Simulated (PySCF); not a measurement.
# C2H5Al (SMILES C=[CH][AlH2]): levels of theory compared

Aim: a comparison of 6 runs (HF/STO-3G, BHLYP/def2-SVPD, CAM-B3LYP/def2-SVPD, M06-L/def2-SVPD, SVWN5/def2-SVPD, r2SCAN/def2-SVPD) of C2H5Al. 

The calculation is run with PySCF 2.14.0.

**1. The molecule**

C2H5Al: 8 atoms, total charge 0, spin state singlet. SMILES: `C=[CH][AlH2]`. The shape is that of a PBE0-D4/def2-TZVP optimisation. This is one conformer, not always the lowest.

Bond lengths: C1–C2 1.337 Å, C2–Al3 1.938 Å, C1–H4 1.089 Å, C1–H5 1.089 Å, C2–H6 1.090 Å, Al3–H7 1.588 Å, Al3–H8 1.588 Å. Angles: C1–C2–Al3 119.6°, C1–C2–H6 116.7°, Al3–C2–H6 123.7°, C2–C1–H4 121.7°, C2–C1–H5 123.0°, C2–Al3–H7 122.1°, C2–Al3–H8 116.8°, H4–C1–H5 115.3°, H7–Al3–H8 121.2°.

**2. A single-point energy at HF/STO-3G (run 1)**

input.py

```python
from pyscf import gto

molecule = gto.M(
    atom='''
C     -1.946229     1.566961    -0.674632
C      0.376055     1.230212     0.260971
Al     1.758957    -2.152965     0.495108
H     -3.093293    -0.016252    -1.314305
H     -2.825141     3.419081    -0.853967
H      1.390083     2.921706     0.855479
H      4.505107    -2.679443     1.583024
H      0.008315    -4.397393    -0.457125
''',
    charge=0,
    verbose=3,
    basis='sto-3g',
    max_memory=1860,
    unit='bohr',
)

mf = molecule.RHF()
mf.conv_tol = 1e-10
mf.kernel()
if not mf.converged:
    mf = mf.newton().run(mf.mo_coeff, mf.mo_occ)

etot = mf.e_tot
print(f'total energy: {etot:.8f} hartree')
```

On the command line:

```sh
$ OMP_NUM_THREADS=1 python input.py
```

What it wrote:

```text
converged SCF energy = -316.6725423168
total energy: -316.67254232 hartree
```

Wall time 1.6 s (1 thread of Intel Xeon at 2.70GHz, shared host); peak memory 0.12 GiB.

**3. The energy at BHLYP/def2-SVPD (run 2)**

job.py

```python
from pyscf import gto, dft

molecule = gto.M(
    atom='''
C   -1.029900   0.829200  -0.357000
C    0.199000   0.651000   0.138100
Al   0.930800  -1.139300   0.262000
H   -1.636900  -0.008600  -0.695500
H   -1.495000   1.809300  -0.451900
H    0.735600   1.546100   0.452700
H    2.384000  -1.417900   0.837700
H    0.004400  -2.327000  -0.241900
''',
    max_memory=1860,
    spin=0,
    basis='def2-svpd',
    verbose=3,
)

calc0 = dft.RKS(molecule)
calc0.xc = 'bhandhlyp'
calc0.conv_tol = 1e-10
calc0.grids.level = 5
calc0.kernel()
if not calc0.converged:
    calc0 = calc0.newton().run(calc0.mo_coeff, calc0.mo_occ)

e_tot = calc0.e_tot
print(f'total energy: {e_tot:.8f} hartree')
```

On the command line:

```sh
$ OMP_NUM_THREADS=1 python job.py
```

What it wrote:

```text
converged SCF energy = -321.422492046238
total energy: -321.42249205 hartree
```

Run time: 21 s. Hardware: 1 thread of Intel Xeon at 2.70GHz, shared host; peak memory 0.53 GiB.

Runs 3 to 5 aren't shown in full; the table further down has their settings and results.

**4. A single-point energy at r2SCAN/def2-SVPD (run 6)**

calc.py

```python
from pyscf import gto, dft

mol = gto.M(
    atom='''
C   -1.029900   0.829200  -0.357000
C    0.199000   0.651000   0.138100
Al   0.930800  -1.139300   0.262000
H   -1.636900  -0.008600  -0.695500
H   -1.495000   1.809300  -0.451900
H    0.735600   1.546100   0.452700
H    2.384000  -1.417900   0.837700
H    0.004400  -2.327000  -0.241900
''',
    verbose=3,
    charge=0,
    spin=0,
    basis='def2-svpd',
    max_memory=1860,
)

mf = dft.RKS(mol, xc='r2scan')
mf.grids.level = 5
mf.conv_tol = 1e-10
mf.kernel()
if not mf.converged:
    mf = mf.newton().run(mf.mo_coeff, mf.mo_occ)

e_tot = mf.e_tot
print(f'total energy: {e_tot:.8f} hartree')
```

On the command line:

```sh
$ OMP_NUM_THREADS=1 python calc.py
```

What it wrote:

```text
converged SCF energy = -321.387456089538
total energy: -321.38745609 hartree
```

Run time: 38 s. Hardware: 1 thread of Intel Xeon at 2.70GHz, shared host; peak memory 0.58 GiB.

**5. All runs side by side**

```
run                level  integration grid  energy (Eh)  dipole moment (D)  HOMO energy (eV)  LUMO energy (eV)  wall time
  1            HF/STO-3G                 –  -316.672542               0.47             -8.12              7.56      1.6 s
  2      BHLYP/def2-SVPD                 5  -321.422492               0.83             -9.05             -0.81       21 s
  3  CAM-B3LYP/def2-SVPD                 5  -321.424912               0.83             -9.48             -0.68       30 s
  4      M06-L/def2-SVPD                 5  -321.454288               0.74             -6.97             -2.07       41 s
  5      SVWN5/def2-SVPD                 5  -319.650943               0.92             -6.87             -2.75       13 s
  6     r2SCAN/def2-SVPD                 5  -321.387456               0.93             -7.09             -2.25       38 s
```

**6. Summary of results**

| quantity | value |
| --- | --- |
| run 6: total energy | -321.38746 Eh |
| run 6: dipole moment | 0.93 D |
| run 6: HOMO energy | -7.09 eV |
| run 6: LUMO energy | -2.25 eV |
| run 6: HOMO–LUMO gap | 4.84 eV |

The dipole moment runs from 0.47 D (HF/STO-3G) to 0.93 D (r2SCAN/def2-SVPD). The two ends differ in method and basis. The HOMO–LUMO gap runs from 4.12 eV (SVWN5/def2-SVPD) to 15.68 eV (HF/STO-3G). Totals of different functionals can't be ranked against each other. In run 1 the basis is minimal, so dipoles, gaps and forces are rough. All runs together took 2.4 min, the longest 41 s.
